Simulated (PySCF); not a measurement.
A molecule has these computed properties:

- highest occupied level (PBE/def2-TZVPD, PySCF; gas phase, geometry B3LYP-D3(BJ)/def2-TZVP): -7.90 eV
- orbital gap (PBE/def2-TZVPD, PySCF; gas phase, geometry B3LYP-D3(BJ)/def2-TZVP): 7.43 eV
- dipole moment (B3LYP/def2-TZVPD, PySCF; gas phase, geometry B3LYP-D3(BJ)/def2-TZVP): 0.77 D
- dipole moment (PBE/def2-TZVPD, PySCF; gas phase, geometry B3LYP-D3(BJ)/def2-TZVP): 0.82 D
- highest occupied level (B3LYP/def2-TZVPD, PySCF; gas phase, geometry B3LYP-D3(BJ)/def2-TZVP): -8.99 eV
- mean static polarisability (B3LYP/def2-TZVPD, PySCF; gas phase, geometry B3LYP-D3(BJ)/def2-TZVP): 43.5 bohr³
- mean static polarisability (PBE/def2-TZVPD, PySCF; gas phase, geometry B3LYP-D3(BJ)/def2-TZVP): 44.9 bohr³
- orbital gap (B3LYP/def2-TZVPD, PySCF; gas phase, geometry B3LYP-D3(BJ)/def2-TZVP): 8.92 eV

Question: Which substance is it?
A. CH6Si (SMILES C[SiH3])
B. C2H6O (SMILES CCO)
C. CH5S+ (SMILES C[SH2+])
D. CF2I (SMILES F[C](F)I, multiplicity 2)

Answer: A, CH6Si (SMILES C[SiH3]). The others differ: CH5S+ (SMILES C[SH2+]) has highest occupied level -14.94 eV (PBE/def2-TZVPD, PySCF) and mean static polarisability 30.1 bohr³ (PBE/def2-TZVPD, PySCF); CF2I (SMILES F[C](F)I, multiplicity 2) has dipole moment 0.25 D (PBE/def2-TZVPD, PySCF; gas phase, geometry B3LYP-D3(BJ)/def2-SVP) and mean static polarisability 55.3 bohr³ (PBE/def2-TZVPD, PySCF; gas phase, geometry B3LYP-D3(BJ)/def2-SVP); C2H6O (SMILES CCO) has orbital gap 5.84 eV (PBE/def2-TZVPD, PySCF) and highest occupied level -6.25 eV (PBE/def2-TZVPD, PySCF).
